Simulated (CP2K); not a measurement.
# H3NO (hydroxylamine): PBE/DZVP-MOLOPT-SR-GTH (core potential)

What is the vertical singlet–triplet gap of H3NO (hydroxylamine) at PBE/DZVP-MOLOPT-SR-GTH (core potential)? 

The results are computed with CP2K 2026.2.

2 further runs of the same task are left out: 2 set aside as unsound or not needed.

## Step 1: The structure to begin with

The species is H3NO (5 atoms), meant as a singlet with charge 0. SMILES: `NO`. The shape is that of a PBE0-D4/def2-TZVP optimisation. This is one conformer, not always the lowest.

Bond lengths: N1–O2 1.422 Å, N1–H3 1.016 Å, N1–H4 1.016 Å, O2–H5 0.960 Å. Angles: N1–O2–H5 102.8°, O2–N1–H3 104.5°, O2–N1–H4 104.5°, H3–N1–H4 106.0°.

## Step 2: A single-point energy at PBE/DZVP-MOLOPT-SR-GTH (core potential)

File molecule.inp:

```
&GLOBAL
   PROJECT_NAME molecule
   RUN_TYPE ENERGY
   PRINT_LEVEL MEDIUM
&END GLOBAL

&FORCE_EVAL
   METHOD QS
   &DFT
      BASIS_SET_FILE_NAME BASIS_MOLOPT
      POTENTIAL_FILE_NAME GTH_POTENTIALS
      CHARGE 0
      MULTIPLICITY 1
      ! Quickstep
      &QS
         METHOD GPW
         EPS_DEFAULT 1.0E-10
      &END QS
      ! real-space grids
      &MGRID
         CUTOFF 400
         REL_CUTOFF 50
         NGRIDS 4
      &END MGRID
      &POISSON
         PERIODIC NONE
         POISSON_SOLVER MULTIPOLE
      &END POISSON
      &SCF
         SCF_GUESS ATOMIC
         EPS_SCF 1.0E-06
         MAX_SCF 40
         &OT ON
            MINIMIZER DIIS
            PRECONDITIONER FULL_SINGLE_INVERSE
         &END OT
         &OUTER_SCF
            EPS_SCF 1.0E-06
            MAX_SCF 8
         &END OUTER_SCF
      &END SCF
      &XC
         &XC_FUNCTIONAL PBE
         &END XC_FUNCTIONAL
      &END XC
      ! extra output
      &PRINT
         &MOMENTS
            PERIODIC F
            REFERENCE COM
            MAX_MOMENT 1
         &END MOMENTS
         &MO_CUBES
            NLUMO 1
            NHOMO -1
            WRITE_CUBE F
         &END MO_CUBES
         &HIRSHFELD OFF
         &END HIRSHFELD
      &END PRINT
   &END DFT
   &SUBSYS
      ! vacuum box
      &CELL
         ABC [angstrom] 9.2 9.2 8
         PERIODIC NONE
      &END CELL
      &COORD
         UNIT bohr
         N     -0.3120316    -0.6827392    -0.6069233
         O      0.6887296     1.2586332     0.9600943
         H     -0.3074395    -2.2488119     0.5041222
         H     -2.1574058    -0.2075675    -0.8432147
         H      2.0881663     1.8804665    -0.0140596
      &END COORD
      &TOPOLOGY
         &CENTER_COORDINATES
         &END CENTER_COORDINATES
      &END TOPOLOGY
      &KIND N
         BASIS_SET DZVP-MOLOPT-SR-GTH-q5
         POTENTIAL GTH-PBE-q5
      &END KIND
      &KIND O
         BASIS_SET DZVP-MOLOPT-SR-GTH-q6
         POTENTIAL GTH-PBE-q6
      &END KIND
      &KIND H
         BASIS_SET DZVP-MOLOPT-SR-GTH-q1
         POTENTIAL GTH-PBE-q1
      &END KIND
   &END SUBSYS
&END FORCE_EVAL
```

Command:

```
OMP_NUM_THREADS=1 cp2k.psmp molecule.inp > molecule.out
```

Standard output:

```text
CP2K| version string:                                       CP2K version 2026.2
 CP2K| Input file name                                              molecule.inp

 GLOBAL| Basis set file name                                        BASIS_MOLOPT
 GLOBAL| Potential file name                                      GTH_POTENTIALS
 GLOBAL| Coordinate file name                                      __STD_INPUT__
 GLOBAL| Method name                                                        CP2K
 GLOBAL| Project name                                                   molecule
 GLOBAL| Run type                                                         ENERGY
 GLOBAL| FFT library                                                       FFTW3
 GLOBAL| Diagonalization library                                       ScaLAPACK
 GLOBAL| Global print level                                               MEDIUM
 GLOBAL| Total number of message passing processes                             1
 GLOBAL| Number of threads for this process                                    1
 GLOBAL| CPU model name                                                  UNKNOWN

 CELL| Volume [angstrom^3]:                                           677.120000
 CELL| Vector a [angstrom]:       9.200     0.000     0.000   |a| =     9.200000
 CELL| Vector b [angstrom]:       0.000     9.200     0.000   |b| =     9.200000
 CELL| Vector c [angstrom]:       0.000     0.000     8.000   |c| =     8.000000
 CELL| Angle (b,c), alpha [degree]:                                    90.000000
 CELL| Angle (a,c), beta  [degree]:                                    90.000000
 CELL| Angle (a,b), gamma [degree]:                                    90.000000
 CELL| Numerically orthorhombic:                                             YES
 CELL| Periodicity                                                          NONE

 GENERATE|  Preliminary Number of Bonds generated:                             0
 GENERATE|  Achieved consistency in connectivity generation.

 PW_GRID| Information for grid number                                          1
 PW_GRID| Cutoff [a.u.]                                                     37.6
 PW_GRID| spherical cutoff:                                                   NO
 PW_GRID|   Bounds   1              0      49                Points:          50
 PW_GRID|   Bounds   2              0      49                Points:          50
 PW_GRID|   Bounds   3              0      49                Points:          50
 PW_GRID| Volume element (a.u.^3)  0.3656E-01     Volume (a.u.^3)      4569.4323
 PW_GRID| Grid span                                                    HALFSPACE

 DFT| Spin restricted Kohn-Sham (RKS) calculation                            RKS
 DFT| Multiplicity                                                             1
 DFT| Number of spin states                                                    1
 DFT| Charge                                                                   0
 DFT| Self-interaction correction (SIC)                                       NO
 DFT| Cutoffs: density                                              1.000000E-10
 DFT|          gradient                                             1.000000E-10
 DFT|          tau                                                  1.000000E-10
 DFT|          cutoff_smoothing_range                               0.000000E+00
 DFT| XC density smoothing                                                  NONE
 DFT| XC derivatives                                                          PW

 FUNCTIONAL| PBE:

 QS| Method:                                                                 GPW
 QS| Density plane wave grid type                        NON-SPHERICAL FULLSPACE
 QS| Number of grid levels:                                                    4
 QS| Density cutoff [a.u.]:                                                200.0
 QS| Multi grid cutoff [a.u.]: 1) grid level                               200.0
 QS|                           2) grid level                                66.7
 QS|                           3) grid level                                22.2
 QS|                           4) grid level                                 7.4
 QS| Grid level progression factor:                                          3.0
 QS| Relative density cutoff [a.u.]:                                        25.0
 QS| Interaction thresholds: eps_pgf_orb:                                1.0E-05
 QS|                         eps_filter_matrix:                          0.0E+00
 QS|                         eps_core_charge:                            1.0E-12
 QS|                         eps_rho_gspace:                             1.0E-10
 QS|                         eps_rho_rspace:                             1.0E-10
 QS|                         eps_gvg_rspace:                             1.0E-05
 QS|                         eps_ppl:                                    1.0E-02
 QS|                         eps_ppnl:                                   1.0E-07

 ATOMIC KIND INFORMATION

  1. Atomic kind: N                                     Number of atoms:       1

     Orbital Basis Set                                     DZVP-MOLOPT-SR-GTH-q5

       Number of orbital shell sets:                                           1
       Number of orbital shells:                                               5
       Number of primitive Cartesian functions:                                5
[... 142 lines left out ...]
  Step     Update method      Time    Convergence         Total energy    Change
[... 1 line left out ...]
  Decoupling Energy:                                               0.0003083650
[... 1 line left out ...]
  Decoupling Energy:                                               0.0002223071
[... 1 line left out ...]
  Decoupling Energy:                                               0.0001598491
[... 1 line left out ...]
  Decoupling Energy:                                               0.0000094898
[... 1 line left out ...]
  Decoupling Energy:                                              -0.0000220024
[... 1 line left out ...]
  Decoupling Energy:                                               0.0000541131
[... 1 line left out ...]
  Decoupling Energy:                                              -0.0000137197
[... 1 line left out ...]
  Decoupling Energy:                                               0.0000387014
[... 1 line left out ...]
  Decoupling Energy:                                               0.0000084741
[... 1 line left out ...]
  Decoupling Energy:                                               0.0000106440
[... 1 line left out ...]
  Decoupling Energy:                                               0.0000092293
[... 1 line left out ...]
  Decoupling Energy:                                               0.0000091993
[... 1 line left out ...]
  Decoupling Energy:                                               0.0000086014
    13 OT DIIS     0.80E-01    0.8     0.00039290       -27.6974747326 -1.12E-05
  Decoupling Energy:                                               0.0000084824
    14 OT DIIS     0.80E-01    0.8     0.00039105       -27.6974766646 -1.93E-06
  Decoupling Energy:                                               0.0000086020
    15 OT DIIS     0.80E-01    0.8     0.00016623       -27.6974788521 -2.19E-06
  Decoupling Energy:                                               0.0000084299
    16 OT DIIS     0.80E-01    0.8     0.00009251       -27.6974794318 -5.80E-07
  Decoupling Energy:                                               0.0000084023
    17 OT DIIS     0.80E-01    0.8     0.00004737       -27.6974797387 -3.07E-07
  Decoupling Energy:                                               0.0000083874
    18 OT DIIS     0.80E-01    0.8     0.00002864       -27.6974798195 -8.08E-08
  Decoupling Energy:                                               0.0000083459
    19 OT DIIS     0.80E-01    0.8     0.00001952       -27.6974798439 -2.44E-08
  Decoupling Energy:                                               0.0000083597
    20 OT DIIS     0.80E-01    0.8     0.00001103       -27.6974798533 -9.37E-09
  Decoupling Energy:                                               0.0000083540
    21 OT DIIS     0.80E-01    0.8     0.00000664       -27.6974798569 -3.60E-09
  Decoupling Energy:                                               0.0000083552
    22 OT DIIS     0.80E-01    0.8     0.00000505       -27.6974798583 -1.42E-09
  Decoupling Energy:                                               0.0000083579
    23 OT DIIS     0.80E-01    0.8     0.00000373       -27.6974798586 -3.50E-10
  Decoupling Energy:                                               0.0000083570
    24 OT DIIS     0.80E-01    0.8     0.00000199       -27.6974798589 -2.99E-10
  Decoupling Energy:                                               0.0000083582
    25 OT DIIS     0.80E-01    0.8     0.00000139       -27.6974798591 -1.22E-10
  Decoupling Energy:                                               0.0000083578
    26 OT DIIS     0.80E-01    0.8     0.00000090       -27.6974798591 -4.77E-11

  *** SCF run converged in    26 steps ***

  Electronic density on regular grids:        -13.9999999995        0.0000000005
  Core density on regular grids:               13.9999999995       -0.0000000005
  Total charge density on r-space grids:       -0.0000000000
  Total charge density g-space grids:          -0.0000000000

  Overlap energy of the core charge distribution:               0.00000019653889
  Self energy of the core charge distribution:                -70.60824779535244
  Core Hamiltonian energy:                                     20.72080378725778
  Hartree energy:                                              29.30243114492233
  Exchange-correlation energy:                                 -7.11246719247777

  Total energy:                                               -27.69747985911121

  outer SCF iter =    1 RMS gradient =   0.90E-06 energy =        -27.6974798591
  outer SCF loop converged in   1 iterations or   26 steps

 !-----------------------------------------------------------------------------!
                     Mulliken Population Analysis

 #  Atom  Element  Kind  Atomic population                           Net charge
       1     N        1          5.113971                             -0.113971
       2     O        2          6.276684                             -0.276684
       3     H        3          0.883266                              0.116734
       4     H        3          0.883455                              0.116545
       5     H        3          0.842623                              0.157377
 # Total charge                             14.000000                 -0.000000

 !-----------------------------------------------------------------------------!

 ELECTRIC/MAGNETIC MOMENTS
  Reference Point [Bohr]              8.91715932      9.17948607      7.69737662
  Charges
    Electronic=    -14.00000000    Core=    14.00000000    Total=    -0.00000000
  Dipoles are based on the traditional operator.
  Dipole moment [Debye]
    X= -0.3136717E+00 Y= -0.4256076E+00 Z= -0.2081248E+00  Total=      0.5681968

  Eigenvalues of the occupied subspace spin            1
 ---------------------------------------------
      -0.97729616     -0.73274109     -0.45581287     -0.45219872
      -0.38636092     -0.24203469     -0.21355824
 Fermi Energy [eV] :   -5.811215

  Using OT eigensolver for additional unoccupied orbitals spin            1
  Lowest Eigenvalues of the unoccupied subspace spin            1
 -----------------------------------------------------
 OT| Eigensolver reached convergence in 49 iterations
       0.04378517

 HOMO - LUMO gap [eV] :    7.002670

 ENERGY| Total FORCE_EVAL ( QS ) energy [hartree]            -27.697479859111212

 MEMORY| Estimated peak process memory [MiB]                                 639

 -------------------------------------------------------------------------------
 ----                             MULTIGRID INFO                            ----
 -------------------------------------------------------------------------------
 count for grid        1:          10897          cutoff [a.u.]          200.00
 count for grid        2:           3736          cutoff [a.u.]           66.67
 count for grid        3:           2229          cutoff [a.u.]           22.22
 count for grid        4:            654          cutoff [a.u.]            7.41
 total gridlevel count  :          17516

 -------------------------------------------------------------------------------
 -                                                                             -
 -                                T I M I N G                                  -
 -                                                                             -
 -------------------------------------------------------------------------------
 SUBROUTINE                       CALLS  ASD         SELF TIME        TOTAL TIME
                                MAXIMUM       AVERAGE  MAXIMUM  AVERAGE  MAXIMUM
 CP2K                                 1  1.0    0.073    0.073   20.470   20.470
 qs_energies                          1  2.0    0.000    0.000   20.138   20.138
 scf_env_do_scf                       1  3.0    0.000    0.000   19.786   19.786
 scf_env_do_scf_inner_loop           26  4.0    0.002    0.002   19.086   19.086
 qs_ks_update_qs_env                 27  5.0    0.000    0.000   17.310   17.310
 rebuild_ks_matrix                   26  6.0    0.000    0.000   17.308   17.308
 qs_ks_build_kohn_sham_matrix        26  7.0    0.003    0.003   17.308   17.308
 qs_vxc_create                       26  8.0    0.001    0.001   13.996   13.996
 xc_vxc_pw_create                    26  9.0    0.180    0.180   13.996   13.996
 fft_wrap_pw1pw2                    448 10.3    0.007    0.007    9.569    9.569
 xc_rho_set_and_dset_create          26 10.0    0.118    0.118    9.483    9.483
 fft_wrap_pw1pw2_200                289 11.8    0.080    0.080    9.289    9.289
 xc_functional_eval                  26 11.0    0.000    0.000    7.039    7.039
 pbe_lda_eval                        26 12.0    7.039    7.039    7.039    7.039
 xc_pw_derive                       156 11.0    0.001    0.001    5.753    5.753
 -------------------------------------------------------------------------------

 -------------------------------------------------------------------------------
```

Run time: 21 s. Hardware: 1 thread of Arm Neoverse V2, shared host; peak memory 0.62 GiB.

(Part 1 of 2 ends here.)
